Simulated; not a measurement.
Relaxed structures of CH₃NS₂, closed shell (PBE0-D4/def2-TZVP; forces vanish, vibrations not checked; lower isomers may exist, and structures with a doubtful reference or unclear bonds are left out; Å). Basis: def2-TZVPP; cores frozen in the correlated methods.

Question: Rank them by CCSD(T) energy, lowest first, and give each one's height above the lowest. Links in brackets join atoms within 1.22 times the sum of their covalent radii (1.1 for two metals). (Judge from chemistry; the value comes from the calculation.)
A.
CH₃NS₂ ([CH2][N]([S])[SH])
```
7
angstrom
N 0.1656 -0.1657 0.1219
C -0.8206 0.5354 0.5759
S 1.1249 -1.2282 0.9912
S 0.5069 0.0512 -1.5828
H -1.0652 0.4461 1.6240
H -1.3724 1.1852 -0.0907
H 1.4834 -0.8686 -1.5496
```
B.
a complex of CS₂ + NH₃
```
7
angstrom
N -1.5957 0.6312 0.3220
C 1.5512 -0.7398 -0.2565
S 1.7968 -0.5292 1.2613
S 1.3098 -0.9506 -1.7670
H -1.5814 -0.1203 1.0004
H -0.9998 1.3648 0.6853
H -2.5399 0.9960 0.2987
```
C.
CH₃NS₂ ([NH2][C]([S])[SH])
```
7
angstrom
N -0.8265 0.5462 0.5668
C 0.1939 -0.1986 0.1181
S 1.0690 -1.2120 1.0648
S 0.4799 0.0425 -1.6059
H -1.0686 0.4787 1.5403
H -1.3519 1.1619 -0.0298
H 1.5041 -0.8188 -1.6544
```

Answer: By the calculation: B (0.000 eV), C (0.120 eV), A (2.253 eV). Heights count from the lowest.

T1 diagnostic: at most 0.024. The restricted Hartree–Fock reference is unstable towards an unrestricted one at one or more of these structures.

For scale, one of the runs: CCSD(T)/def2-TZVPP, 188 basis functions, launched by `dft run in.yaml --threads 2 --pin off --events-out ev --progress --plain --max-ram 4352MiB`. Hardware: 2 CPU threads of an AMD EPYC 7B13, shared host. Wall time 42 s; peak host memory 1.9 GiB.
